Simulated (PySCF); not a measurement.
C₃H₃N.
Atom-mapped SMILES: `[C-:1]#[N+:2][CH:3]=[CH2:4]` (hydrogens: H5 on C3; H6, H7 on C4)

The same species was optimised twice, with GFN2-xTB and with PBE0-D3(BJ)/def2-SVP (PySCF), and the same property calculations (PySCF, gas phase) were run on both structures.

```json
{"coordinate": "N2–C3 (Å)", "GFN2-xTB": "1.355", "PBE0-D3(BJ)/def2-SVP": "1.372", "change": "+0.017"}
{"coordinate": "C4–H6 (Å)", "GFN2-xTB": "1.075", "PBE0-D3(BJ)/def2-SVP": "1.091", "change": "+0.016"}
{"coordinate": "C4–H7 (Å)", "GFN2-xTB": "1.077", "PBE0-D3(BJ)/def2-SVP": "1.092", "change": "+0.015"}
{"coordinate": "C3–H5 (Å)", "GFN2-xTB": "1.083", "PBE0-D3(BJ)/def2-SVP": "1.095", "change": "+0.012"}
{"coordinate": "C3=C4 (Å)", "GFN2-xTB": "1.325", "PBE0-D3(BJ)/def2-SVP": "1.335", "change": "+0.010"}
{"coordinate": "C1≡N2 (Å)", "GFN2-xTB": "1.167", "PBE0-D3(BJ)/def2-SVP": "1.177", "change": "+0.010"}
{"coordinate": "C1–N2–C3 (°)", "GFN2-xTB": "179.4", "PBE0-D3(BJ)/def2-SVP": "177.8", "change": "-1.6"}
{"coordinate": "H6–C4–H7 (°)", "GFN2-xTB": "117.4", "PBE0-D3(BJ)/def2-SVP": "118.8", "change": "+1.4"}
{"coordinate": "C3–C4–H6 (°)", "GFN2-xTB": "121.1", "PBE0-D3(BJ)/def2-SVP": "119.7", "change": "-1.4"}
{"coordinate": "C4–C3–H5 (°)", "GFN2-xTB": "123.1", "PBE0-D3(BJ)/def2-SVP": "122.2", "change": "-0.9"}
{"coordinate": "N2–C3–C4 (°)", "GFN2-xTB": "122.7", "PBE0-D3(BJ)/def2-SVP": "123.4", "change": "+0.7"}
{"coordinate": "N2–C3–H5 (°)", "GFN2-xTB": "114.1", "PBE0-D3(BJ)/def2-SVP": "114.5", "change": "+0.4"}
{"coordinate": "C3–C4–H7 (°)", "GFN2-xTB": "121.5", "PBE0-D3(BJ)/def2-SVP": "121.5", "change": "0.0"}
```

Rotational constants: A = 51492, B = 5525, C = 4989 MHz (GFN2-xTB) against A = 52173, B = 5369, C = 4868 MHz (PBE0-D3(BJ)/def2-SVP). Point groups within 0.08 Å: Cs and Cs.

On the GFN2-xTB structure: HOMO (eV) -8.17 [PBE0/pcSseg-1]; LUMO (eV) -1.33 [PBE0/pcSseg-1]; dipole (D) 3.39 [PBE0/pcSseg-1]; GIAO shielding of C1 (ppm) -9.7 [PBE0/pcSseg-1]; GIAO shielding of N2 (ppm) 63.4 [PBE0/pcSseg-1]; GIAO shielding of C3 (ppm) 60.8 [PBE0/pcSseg-1]; GIAO shielding of C4 (ppm) 57.7 [PBE0/pcSseg-1].

Q: What do these properties become on the PBE0-D3(BJ)/def2-SVP structure?

A: 
```
                                    property          level  on GFN2-xTB  on PBE0-D3(BJ)/def2-SVP  change
                                   HOMO (eV)  PBE0/pcSseg-1        -8.17                    -8.15   +0.02
                                   LUMO (eV)  PBE0/pcSseg-1        -1.33                    -1.36   -0.03
                                  dipole (D)  PBE0/pcSseg-1         3.39                     3.39    0.00
energy, GFN2-xTB geometry as zero (kcal/mol)  PBE0/pcSseg-1          0.0                     -0.3    -0.3
                  GIAO shielding of C1 (ppm)  PBE0/pcSseg-1         -9.7                    -11.2    -1.5
                  GIAO shielding of N2 (ppm)  PBE0/pcSseg-1         63.4                     61.0    -2.4
                  GIAO shielding of C3 (ppm)  PBE0/pcSseg-1         60.8                     57.1    -3.7
                  GIAO shielding of C4 (ppm)  PBE0/pcSseg-1         57.7                     55.5    -2.2
```

The heavy atoms differ by 0.021 Å rms after alignment. Among all bonds N2–C3 and C4–H6 change most and about equally (+0.016 to +0.017 Å). Changes are differences of the printed values. Neither structure is proved a minimum here.

Wall-clock times with 7 atoms in the input: PBE0/pcSseg-1 NMR shielding (2 runs), 3.4 to 4.9 s each; PBE0-D3(BJ)/def2-SVP geometry optimisation, 11 s. They ran on one thread of Arm Neoverse V1 (where recorded). The times give a sense of scale, and aren't a controlled comparison. Some hosts were shared, so the times are rough.
